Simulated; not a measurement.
One start relaxed at several levels (unnamed code in def2-TZVP; correlated levels with the program's default frozen cores; the program runs unrestricted): BF, multiplicity 3.

```xyz
2

B     -0.3485    -0.2470    -0.4554
F      0.3485     0.2470     0.4554
```
Charge 0, spin multiplicity 3.

CCSD(T) started from a stationary point reached with PBE0/def2-TZVP. Bonds are judged by distance (1.2 times the sum of covalent radii, 1.32 for bridging hydrogen, 1.5 where pieces are held stiffly; atoms across a flat four-ring of two O, N, S or halogen bridges, and doubly bridged s-block atoms, are not joined).

The multiplicity alone is fixed; the levels may sit in different spatial states.

| level | first stationary point | lowering from it (kcal/mol) | final structure | point group | B–F bonds (Å) | lowest mode (cm⁻¹) | rough cost (core-s, shared machine) |
|---|---|---|---|---|---|---|---|
| PBE | minimum | 0.0 | same bonds | C∞v | 1.323 | 1294 | 10 |
| r2SCAN | minimum | 0.0 | same bonds | C∞v | 1.317 | 1318 | 20 |
| B3LYP (VWN5) | minimum | 0.0 | same bonds | C∞v | 1.315 | 1318 | 10 |
| PBE0 | minimum | 0.0 | same bonds | C∞v | 1.310 | 1346 | 10 |
| CCSD(T) | minimum | 0.0 | same bonds | C∞v | … | … | 200 (from a pre-relaxed start) |

Q: Estimate the withheld CCSD(T) entries.

A: 
- CCSD(T), B–F bonds (Å): 1.318
- CCSD(T), lowest mode (cm⁻¹): 1329

PBE: At this level the state lies 74.7 kcal/mol above the end found at multiplicity 1.
PBE, r2SCAN, B3LYP (VWN5), PBE0: At the end point <S²> = 2.00.
r2SCAN: At this level the state lies 69.6 kcal/mol above the end found at multiplicity 1.
B3LYP (VWN5): At this level the state lies 78.8 kcal/mol above the end found at multiplicity 1.
PBE0: At this level the state lies 73.8 kcal/mol above the end found at multiplicity 1.
CCSD(T): At this level the state lies 83.1 kcal/mol above the end found at multiplicity 1.
CCSD(T): At the end point <S²> of the reference = 2.00.
